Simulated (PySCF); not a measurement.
Isomers C$_{9}$H$_{10}$N$_{2}$:

A. SMILES C#CCn1nc(C=C)cc1C
B. SMILES C(C1=CC=C(N(C)C)C=C1)#N
C. `C#CC1=C(C(C)C)C=NN=C1`

Spectrum 1. $^{1}$H NMR (500 MHz, computed): δ 9.57 (s, 1H), 9.49 (s, 1H), 3.55 (sept, 1H), 3.31 (s, 1H), 1.31 (d, 6H). $^{13}$C{$^{1}$H} NMR (computed): δ 157.4 (CH), 153.6 (C), 153.4 (CH), 122.7 (C), 98.8 (CH), 83.6 (C), 33.9 (CH), 25.4 (CH3).

Spectrum 2. $^{1}$H NMR (500 MHz, computed): δ 6.93 (m, 1H), 6.57 (s, 1H), 5.90 (m, 1H), 5.50 (m, 1H), 4.89 (d, 2H), 2.59 (s, 3H), 1.80 (t, 1H). $^{13}$C{$^{1}$H} NMR (computed): δ 154.5 (C), 143.1 (C), 138.9 (CH), 118.3 (CH2), 108.8 (CH), 83.6 (C), 80.9 (CH), 41.8 (CH2), 13.3 (CH3).

Spectrum 3. $^{1}$H NMR (500 MHz, computed): δ 7.82 (d, 2H), 6.58 (d, 2H), 3.17 (s, 6H). $^{13}$C{$^{1}$H} NMR (computed): δ 153.1 (C), 141.2 (CH), 125.5 (C), 113.9 (CH), 103.0 (C), 42.7 (CH3).

- NMR shieldings at PBE0/pcSseg-1/GIAO
- geometry from GFN2-xTB
- code: PySCF 2.14
- one computed conformer, non-relativistic, isolated molecule, one averaged value for each set of equivalent atoms

δ = σ(ref) − σ, references computed at the same level: TMS for $^{1}$H and $^{13}$C. Where no couplings were computed, multiplicities follow the n + 1 count of equivalent neighbours, and m marks all less simple cases (inequivalent or close neighbours, rings, F or P nearby). Shifts are as computed. Against solution values, carbons near 30 ppm lie about +3 ppm off and those near 130 ppm about +5 ppm. Of 1211 compounds with measured shifts, 218 miss one by over three times the rms of a fit or turn the order of signals round; such compounds aren't used in these exercises.

Q: Which spectrum belongs to which compound?

A: 1–C, 2–A, 3–B.

- Spectrum 1 (C): 8 $^{13}$C signals; δC 157.4 is an aromatic CH next to a ring nitrogen; δC 153.4 is an aromatic CH next to a ring nitrogen.
- Spectrum 2 (A): 9 $^{13}$C signals; δC 138.9 is an alkene CH; δC 118.3 is a terminal =CH2 carbon.
- Spectrum 3 (B): 6 $^{13}$C signals; δC 153.1 is an aromatic carbon bearing nitrogen; δC 125.5 is a nitrile carbon.

Run times: 3 timed runs behind this (PBE0/pcSseg-1 NMR shielding; inputs of 21 atoms) needed 55 s to 2.5 min of wall time each, on one thread (processor not recorded).
